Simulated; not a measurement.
Candidate structures of TiO2, relaxed level by level: TiO2 (C2/m, No. 12, 12 atoms in the cell; start mp-554278; a measured phase of this formula has another space group); TiO2 (P4₂/mnm, No. 136, 12 atoms in the cell; start mp-1041565); anatase TiO2 (metastable phase). Levels: LDA (plane waves, PAW), PBEsol (PAW), r²SCAN (PAW), r²SCAN+rVV10 (PAW).

Question: Rank the structures in energy at 0 K, level by level.

Answer: Lowest: LDA, anatase TiO2 (metastable phase) (within 10 meV/atom of TiO2 (C2/m, No. 12, 12 atoms in the cell; start mp-554278; a measured phase of this formula has another space group), too close to call); PBEsol, anatase TiO2 (metastable phase) (within 10 meV/atom of TiO2 (C2/m, No. 12, 12 atoms in the cell; start mp-554278; a measured phase of this formula has another space group), too close to call); r²SCAN, anatase TiO2 (metastable phase) (within 10 meV/atom of TiO2 (C2/m, No. 12, 12 atoms in the cell; start mp-554278; a measured phase of this formula has another space group), too close to call); r²SCAN+rVV10, anatase TiO2 (metastable phase) (within 10 meV/atom of TiO2 (P4₂/mnm, No. 136, 12 atoms in the cell; start mp-1041565), too close to call). Energies above the lowest of these candidates, meV/atom:

```
structure                                                                                                             LDA  PBEsol  r²SCAN  r²SCAN+rVV10
--------------------------------------------------------------------------------------------------------------------  ---  ------  ------  ------------
anatase TiO2 (metastable phase)                                                                                         0       0       0             0
TiO2 (P4₂/mnm, No. 136, 12 atoms in the cell; start mp-1041565)                                                        12      21      14             2
TiO2 (C2/m, No. 12, 12 atoms in the cell; start mp-554278; a measured phase of this formula has another space group)    7       1       1             6
```

The P4₂/mnm structure is rutile in a doubled cell, the stable phase of TiO2 in experiment, and the C2/m one is TiO2(B), a known metastable phase. All four levels put anatase below rutile, against the measured order, though with r²SCAN+rVV10 the two are too close to call.

Static-lattice energies; unlike cells have unlike k meshes, which leaves some meV/atom of uncertainty, and other structures than these can lie lower.

Note: the relaxation could not lower the start's symmetry, so the cell can be a saddle point above a distorted one.

A start named mp-… is a Materials Project structure, which need not be a measured phase.
